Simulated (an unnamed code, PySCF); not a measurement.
This PySCF input computes a B3LYP/def2-TZVPD energy:

```python
from pyscf import gto, scf, dft

mol = gto.M(
    atom='''
    Al   -0.00000000   -0.00000000   -0.11870982
    H     0.00000000    0.00000000    1.54322771
    ''',
    basis='def2-tzvpd',
    charge=0,
    spin=0,
    verbose=4,
)

mf = dft.RKS(mol, xc='b3lyp').density_fit(auxbasis='def2-universal-jkfit')
mf.grids.level = 3
mf.conv_tol = 1e-9
mf.max_cycle = 100
mf.max_memory = 1500
mf.kernel()
if not mf.converged:
    mf = mf.newton()
    mf.kernel(mf.make_rdm1())
mf.analyze()
```

Q: Write an input for the same energy in the unnamed code and say what it gives.

A: 
Unnamed-code input:
```yaml
crystal:
  periodic: [false, false, false]
  atoms:
    - {symbol: Al, position_ang: [-0.00000000, -0.00000000, -0.11870982]}
    - {symbol: H, position_ang: [0.00000000, 0.00000000, 1.54322771]}
basis:
  gaussian:
    orbitals: def2-TZVPD
hamiltonian:
  xc: {name: B3LYP}
output: {forces: true}
```
It gives -243.00614 Eh, and PySCF -243.00616 Eh, a difference of 0.02 mEh, from the treatment of integrals and grids.
